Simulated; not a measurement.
**2H MoSe2**

These are r²SCAN-D4 (plane waves, PAW) values and carry that method's errors.

Run with plane-wave cutoff 560 eV, 12×12×4 k mesh (along the axes of the cell as run), Fermi–Dirac smearing 0.01 eV, no spin polarisation, scalar-relativistic PAW data made under PBE.

Cell (relaxed at this level):

MoSe2 is modelled in the hexagonal space group P6₃/mmc (No. 194), Pearson symbol hP6. Conventional cell: a = b = 3.308 Å, c = 13.167 Å, α = β = 90.00°, γ = 120.00°. Mo on 2c is surrounded by 6 Se at 2.527 Å (trigonal prismatic). Se on 4f is surrounded by 3 Mo at 2.527 Å (trigonal pyramidal). (Neighbours: up to the widest gap in distance over summed covalent radii, below 1.35, at either atom; cation-cation and far metal-metal contacts left out.)

| Item | Result |
|---|---|
| band gap | 1.03 eV |
| smallest direct gap on the k points sampled | 1.49 eV |
| direct gap at Γ | 2.59 eV |

Spin–orbit coupling is not included.

Computed values are for the static lattice.

Cost on a shared machine: roughly 27 core-minutes.

The program is an electronic-structure code.
